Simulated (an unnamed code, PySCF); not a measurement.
# How the smallest direct gap on the k points sampled of zinc-blende AlP moves with the method

No measured value is used here.

```tsv
level (code)	value (eV)
LDA (unnamed code)	?
BLYP (unnamed code)	?
PBE (unnamed code)	3.29
PBEsol (unnamed code)	3.18
RPBE (unnamed code)	?
B3LYP (VWN-RPA form) (unnamed code)	4.66
HSE06 (unnamed code)	4.23
Hartree–Fock (unnamed code)	?
evGW@PBE (PySCF)	4.57 ± 0.1
G0W0@HSE06 (unnamed code)	4.66
G0W0@PBE0 (PySCF)	4.76 ± 0.10
G0W0@PBEsol (unnamed code)	4.24
```

Q: Some entries are withheld; supply them.

A: 
- LDA (unnamed code), value (eV): 3.09
- BLYP (unnamed code), value (eV): 3.37
- RPBE (unnamed code), value (eV): 3.43
- Hartree–Fock (unnamed code), value (eV): 10.55

At these levels the smallest gap is indirect and lower: LDA 1.45, BLYP 1.85, PBE 1.59, PBEsol 1.45, RPBE 1.67, B3LYP (VWN-RPA form) 2.94, HSE06 2.27, Hartree–Fock 7.82, evGW@PBE 2.86, G0W0@HSE06 2.76, G0W0@PBE0 2.98, G0W0@PBEsol 2.39 eV. Computed values are for a static lattice.  A ± on a computed value is a rough bar: the spread of its extrapolation, a floor set from checks against published values, or a statistical error. G0W0@HSE06: GW on a hybrid start was not checked against another program. Values are at the measured cell. Cutoffs and k meshes differ between the levels. The unnamed code's density-functional and Hartree–Fock values are scalar-relativistic unless marked +SOC, with PAW data made under PBE.
